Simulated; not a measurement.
# Relaxing CsS2

Level of theory: DFT PBE, scalar-relativistic, plane waves, PAW. Cutoff 420 eV, Γ-centred k mesh, Gaussian smearing, no spin polarisation in the final step.

The start puts CsS2 on the sites of a reported Ti2Pd cell (I4/mmm, No. 139), with Cs in place of Pd, S in place of Ti, at a guessed volume.

```xyz
3
Lattice="-1.9457 1.9457 6.3308 1.9457 -1.9457 6.3308 1.9457 1.9457 -6.3308" Properties=species:S:1:pos:R:3 pbc="T T T"
Cs    0.0000    0.0000    0.0000
S     0.0000    0.0000    4.3050
S     0.0000    0.0000    8.3567
```

Cell and atoms relax at zero pressure; the relaxation can't lower the symmetry of the start. After a coarse first stage the cell is made exact in the group found at 0.06 Å.

Formation energies are uncorrected and refer to the elements' standard structures at the same level.

Problem. Which crystal results?

Solution. It keeps I4/mmm (No. 139), but not the shape of the type it started on. Conventional cell: a = 3.702 Å, c = 12.069 Å. Around Cs lie 2 S at 3.21 Å, 4 Cs at 3.70 Å and 8 S at 3.85 Å; S has 4 S at 2.65 Å.

```
Cs S
1.0
    -1.85097    1.85097    6.03467
     1.85097   -1.85097    6.03467
     1.85097    1.85097   -6.03467
Cs S
1 2
Direct
  0.00000 0.00000 0.00000
  0.26585 0.26585 0.00000
  0.73415 0.73415 0.00000
```

Problem. What are its volume, energy, density and gap?

Solution. The volume per atom is 27.57 Å³. The density is 3.96 g/cm³, the energy over the elements is -0.25 eV/atom and the gap on the 18×18×18 mesh is 0 eV (a metal).

The final run used a 18×18×18 mesh on its 3-atom cell and 0.10 eV smearing. For metals, differences of a few meV/atom aren't resolved. Symmetry constrained the relaxation, so the result can be a saddle point. The steps took of the order of 4 core-minutes in all.

Hardware for the timed runs behind this: 1 to 10 threads of Arm Neoverse V1 or Intel Xeon Platinum 8259CL (Skylake/Cascade Lake). The hosts were shared, and the program was a development build.
